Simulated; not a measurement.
Program: an electronic-structure code.

Input file:

```yaml
crystal:
  periodic: [false, false, false]
  atoms:
    - { symbol: B, position_ang: [-0.085382, 0.793343, 0.197132] }
    - { symbol: C, position_ang: [-0.182126, 0.862074, 1.775486] }
    - { symbol: H, position_ang: [-1.192894, 0.691216, 2.191658] }
    - { symbol: H, position_ang: [0.500888, 0.12072, 2.232594] }
    - { symbol: H, position_ang: [0.170239, 1.846978, 2.137373] }
    - { symbol: H, position_ang: [0.957244, 0.963917, -0.384182] }
    - { symbol: O, position_ang: [-1.150753, 0.541002, -0.628504] }
    - { symbol: H, position_ang: [-1.97791, 0.407692, -0.117016] }
    - { symbol: H, position_ang: [0.274452, -4.80035, 0.404032] }
    - { symbol: H, position_ang: [0.414542, -4.845292, 1.137827] }
basis:
  gaussian: { orbitals: "6-31G*" }
hamiltonian:
  xc: blyp
neb:
  order_check: false
  images: 9
  f_tol: 0.2
  max_iterations: 8
  final_atoms:
    - { symbol: B, position_ang: [0.07890324, -0.60018346, -1.54346861] }
    - { symbol: C, position_ang: [-0.21426171, -0.16060351, 3.05786848] }
    - { symbol: H, position_ang: [-1.22279177, 0.04385663, 3.4514391] }
    - { symbol: H, position_ang: [0.52085431, 0.44242286, 3.61176012] }
    - { symbol: H, position_ang: [-0.17081539, 0.10306561, 1.98961609] }
    - { symbol: H, position_ang: [1.03423382, -0.04564305, -2.01568175] }
    - { symbol: O, position_ang: [-0.66442723, 0.13368751, -0.66071777] }
    - { symbol: H, position_ang: [-1.42816217, -0.37171546, -0.31076912] }
    - { symbol: H, position_ang: [-0.22566141, -1.7350061, -1.82048094] }
    - { symbol: H, position_ang: [0.02042832, -1.22858102, 3.1868344] }
  initial_path:
    images:
      - { positions_ang: [[-0.085382, 0.793343, 0.197132], [-0.182126, 0.862074, 1.775486], [-1.192894, 0.691216, 2.191658], [0.500888, 0.12072, 2.232594], [0.170239, 1.846978, 2.137373], [0.957244, 0.963917, -0.384182], [-1.150753, 0.541002, -0.628504], [-1.97791, 0.407692, -0.117016], [0.274452, -4.80035, 0.404032], [0.414542, -4.845292, 1.137827]] }
      - { positions_ang: [[-0.06924095, 0.63718194, 0.15844786], [-0.14602459, 0.6876313, 1.81110421], [-1.15384316, 0.48633838, 2.21770792], [0.55537315, -0.04704942, 2.24900586], [0.18043363, 1.67917335, 2.17701713], [0.9707636, 0.77699593, -0.42589542], [-1.16596743, 0.43461344, -0.64269542], [-1.92794648, 0.15718485, -0.19363114], [0.18329014, -4.11941831, 0.41471416], [0.30146207, -4.11135147, 1.18062484]] }
      - { positions_ang: [[-0.0530999, 0.48102088, 0.11976372], [-0.10992318, 0.5131886, 1.84672241], [-1.11479232, 0.28146075, 2.24375784], [0.6098583, -0.21481885, 2.26541772], [0.19062827, 1.51136871, 2.21666126], [0.98428321, 0.59007486, -0.46760884], [-1.18118185, 0.32822488, -0.65688685], [-1.87798295, -0.09332229, -0.27024627], [0.09212828, -3.43848661, 0.42539633], [0.18838215, -3.37741094, 1.22342269]] }
      - { positions_ang: [[-0.03695885, 0.32485982, 0.08107957], [-0.07382177, 0.33874591, 1.88234062], [-1.07574149, 0.07658313, 2.26980776], [0.66434345, -0.38258827, 2.28182958], [0.2008229, 1.34356406, 2.2563054], [0.99780281, 0.4031538, -0.50932226], [-1.19639628, 0.22183632, -0.67107827], [-1.82801943, -0.34382944, -0.34686141], [0.00096643, -2.75755492, 0.43607849], [0.07530222, -2.64347041, 1.26622053]] }
      - { positions_ang: [[-0.0208178, 0.16869876, 0.04239543], [-0.03772036, 0.16430321, 1.91795882], [-1.03669065, -0.1282945, 2.29585768], [0.71882859, -0.55035769, 2.29824143], [0.21101754, 1.17575942, 2.29594953], [1.01132241, 0.21623273, -0.55103568], [-1.2116107, 0.11544775, -0.6852697], [-1.7780559, -0.59433658, -0.42347654], [-0.09019543, -2.07662322, 0.44676066], [-0.03777771, -1.90952987, 1.30901837]] }
      - { positions_ang: [[-0.00467675, 0.0125377, 0.00371129], [-0.00161895, -0.01013949, 1.95357703], [-0.99763981, -0.33317212, 2.3219076], [0.77331374, -0.71812711, 2.31465329], [0.22121217, 1.00795477, 2.33559366], [1.02484202, 0.02931166, -0.5927491], [-1.22682513, 0.00905919, -0.69946112], [-1.72809238, -0.84484373, -0.50009168], [-0.18135729, -1.39569153, 0.45744282], [-0.15085763, -1.17558934, 1.35181622]] }
      - { positions_ang: [[0.01203925, -0.11000653, -0.30572469], [-0.0441475, -0.04023229, 2.17443532], [-1.0426702, -0.25776637, 2.5478139], [0.72282186, -0.48601712, 2.57407466], [0.14280666, 0.82697694, 2.26639815], [1.02672038, 0.01432072, -0.87733563], [-1.11434555, 0.03398486, -0.69171245], [-1.66810634, -0.75021808, -0.46222717], [-0.19021811, -1.46355444, 0.00185807], [-0.11660044, -1.18618768, 1.71881985]] }
      - { positions_ang: [[0.02875525, -0.23255076, -0.61516067], [-0.08667605, -0.0703251, 2.39529361], [-1.08770059, -0.18236062, 2.7737202], [0.67232997, -0.25390712, 2.83349602], [0.06440115, 0.64599911, 2.19720263], [1.02859874, -0.00067022, -1.16192216], [-1.00186597, 0.05891052, -0.68396378], [-1.6081203, -0.65559242, -0.42436266], [-0.19907894, -1.53141736, -0.45372668], [-0.08234325, -1.19678601, 2.08582349]] }
      - { positions_ang: [[0.04547124, -0.355095, -0.92459665], [-0.1292046, -0.1004179, 2.6161519], [-1.13273099, -0.10695487, 2.9996265], [0.62183808, -0.02179713, 3.09291739], [-0.01400437, 0.46502127, 2.12800712], [1.0304771, -0.01566116, -1.44650869], [-0.88938639, 0.08383618, -0.67621511], [-1.54813425, -0.56096677, -0.38649814], [-0.20793976, -1.59928027, -0.90931144], [-0.04808606, -1.20738435, 2.45282713]] }
      - { positions_ang: [[0.06218724, -0.47763923, -1.23403263], [-0.17173315, -0.1305107, 2.83701019], [-1.17776138, -0.03154912, 3.2255328], [0.5713462, 0.21031287, 3.35233876], [-0.09240988, 0.28404344, 2.0588116], [1.03235546, -0.0306521, -1.73109522], [-0.77690681, 0.10876185, -0.66846644], [-1.48814821, -0.46634112, -0.34863363], [-0.21680059, -1.66714319, -1.36489619], [-0.01382887, -1.21798268, 2.81983077]] }
      - { positions_ang: [[0.07890324, -0.60018346, -1.54346861], [-0.21426171, -0.16060351, 3.05786848], [-1.22279177, 0.04385663, 3.4514391], [0.52085431, 0.44242286, 3.61176012], [-0.17081539, 0.10306561, 1.98961609], [1.03423382, -0.04564305, -2.01568175], [-0.66442723, 0.13368751, -0.66071777], [-1.42816217, -0.37171546, -0.31076912], [-0.22566141, -1.7350061, -1.82048094], [0.02042832, -1.22858102, 3.1868344]] }
  n_images: 5
```

Launched with:

```bash
$ dft run input.yaml --threads 1 --pin off --max-ram 2048MiB --backend cpu --events-out ev --progress --plain --runs-dir out
```

Q: Does this input run?

A: The program refused the input.

```
Error: YAML parse error: error: line 47 column 3: unknown field `n_images`, expected one of images, spring, climbing, order_check, relax_end_points, f_tol, exx_force_gate, max_iterations, max_displacement, density_extrapolation, optimiser, initial_path, freeze_fraction, magnetization_jump, magnetization_bend, levels_near_fermi, parallel_images, constraints, final_atoms
  --> <input>:47:3
   |
45 |       - { positions_ang: [[0.06218724, -0.47763923, -1.23403263], […
46 |       - { positions_ang: [[0.07890324, -0.60018346, -1.54346861], […
47 |   n_images: 5
   |   ^ unknown field `n_images`, expected one of images, spring, climbing, order_check, relax_end_points, f_tol, exx_force_gate, max_iterations, max_displacement, density_extrapolation, optimiser, initial_path, freeze_fraction, magnetization_jump, magnetization_bend, levels_near_fermi, parallel_images, constraints, final_atoms
```

Run time: the BLYP/6-31G* path search behind this (10 atoms in its input) lasted 0.02 s of wall time on one thread of Intel Xeon 6975P-C (Granite Rapids). The host was shared with other jobs. The program was a development build.
